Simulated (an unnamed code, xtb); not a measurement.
## C3H2FN2−: which of two isomers lies lower

Structure I: `Fc1c[n-]cn1`, a singlet. Structure II: `Fc1ncc[n-]1`, a singlet. Both are isolated ions in the gas phase, relaxed with r2SCAN-D4/def2-SVPD.

Energies in hartree; the thermal terms are from GFN2-xTB frequencies at re-optimised GFN2-xTB minima (ideal gas, soft modes damped towards free rotors, one conformer each, 298.15 K, 1 atm) and include the zero-point energy:

```
                               I           II
E, CCSD(T)/def2-SVPD  −323.863595  −323.869394
    E, MP2/def2-SVPD  −323.811503  −323.816922
  E, MP2/def2-TZVPPD  −324.364721  −324.370305
   zero-point energy     0.048711     0.048738
        H(298 K) − E     0.054004     0.053990
        G(298 K) − E     0.021063     0.021808
```

**Question.** Correct the CCSD(T) difference for the basis set by the MP2 change, then work out ΔE, ΔE₀, ΔH and ΔG for I → II in kcal/mol (1 Eh = 627.51 kcal/mol) and the equilibrium ratio [II]/[I].

**Answer.** 1. Differences II − I: CCSD(T) −0.005799, MP2 in the small set −0.005419, MP2 in the large set −0.005584 Eh.
2. ΔE = −0.005799 + (−0.005584 − (−0.005419)) = −0.005964 Eh = −3.74 kcal/mol.
3. ΔE₀ = ΔE + ΔZPE = −0.005964 + (+0.000027) Eh = −3.73 kcal/mol.
4. ΔH = ΔE + (−0.000014) Eh = −3.75 kcal/mol.
5. ΔG = ΔE + (+0.000745) Eh = −3.27 kcal/mol, so ΔS = (ΔH − ΔG)/T = −6.7 J/(mol K).
6. kT = 0.9442 mEh, so K = [II]/[I] = exp(−ΔG/kT) = exp(+5.53) ≈ 250.

Structure II is favoured at this temperature. An error of 1 kcal/mol in ΔG would change K by a factor of 5.4. Mirror images and further conformers aren't counted.

As drawn, both hold the same kinds of bond in the same numbers.

Other levels gave ΔE = −2.6 (GFN2-xTB); −1.8 (HF/STO-3G, GFN2-xTB geometries); −3.8 (r2SCAN-D4/def2-SVPD//GFN2-xTB); −3.7 (r2SCAN-D4/def2-SVPD); −5.0 (HF/def2-SVPD); −3.4 (MP2/def2-SVPD); −3.6 (CCSD(T)/def2-SVPD) kcal/mol. The correlated steps freeze 6 core orbitals. Programs: unnamed code, xtb 6.7.1.

Wall-clock times with 8 atoms in the input: unnamed code (10 runs), 0.08 to 9.9 s each. They ran on 2 threads of AMD EPYC 9R45 (Zen 5). The hosts were shared with other jobs. The unnamed code was a development build.
